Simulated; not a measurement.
Reaction: C3H7Cl (1-chloropropane, SMILES CCCCl) → C2H4Cl (SMILES [CH2]CCl, doublet) + CH3 (SMILES [CH3], doublet) (the C-C bond breaks)
Each species at its own B3LYP-D3(BJ)/def2-TZVP minimum, one conformer.

Total energies in hartree. Open shells are spin-unrestricted; no spin-orbit coupling. Cores are frozen in correlated methods. No relativity.

| species | HF/cc-pV(T+d)Z | CCSD(T)/cc-pV(T+d)Z | HF/cc-pV(Q+d)Z | CCSD(T)/cc-pV(Q+d)Z | CCSD(T)/cc-pV(D+d)Z | CCSDT(Q)/cc-pV(D+d)Z |
|---|---|---|---|---|---|---|
| 1: C3H7Cl (1-chloropropane, SMILES CCCCl) | -577.24785 | -578.05122 | -577.25907 | -578.11057 | -577.84631 | -577.84837 |
| 2: C2H4Cl (SMILES [CH2]CCl, doublet) | -537.56679 | -538.13897 | -537.57552 | -538.18557 | -537.98044 | -537.98222 |
| 3: CH3 (SMILES [CH3], doublet) | -39.57748 | -39.76098 | -39.58026 | -39.77245 | -39.71583 | -39.71634 |

**Question.** Work out the bond dissociation energy (0 K, harmonic B3LYP-D3(BJ) zero-point energies) in kJ/mol: take Hartree-Fock from cc-pV(Q+d)Z, extrapolate the CCSD(T) correlation energy as X^-3 (X = 3, 4), and add CCSDT(Q) - CCSD(T) in cc-pV(D+d)Z. The further terms named in the bracket sum to -0.01319 hartree. 1 hartree = 2625.5 kJ/mol.

**Answer.** 
Species 1: correlation (64·(-0.85150) - 27·(-0.80337))/37 = -0.88662; step -0.00206; E1 = -577.25907 + (-0.88662) + (-0.00206) = -578.14775
Species 2: correlation (64·(-0.61005) - 27·(-0.57218))/37 = -0.63768; step -0.00178; E2 = -537.57552 + (-0.63768) + (-0.00178) = -538.21498
Species 3: correlation (64·(-0.19219) - 27·(-0.18350))/37 = -0.19853; step -0.00051; E3 = -39.58026 + (-0.19853) + (-0.00051) = -39.77930
-1·E1 +1·E2 +1·E3 -0.01319 = 0.14028 hartree = 368.3 kJ/mol.
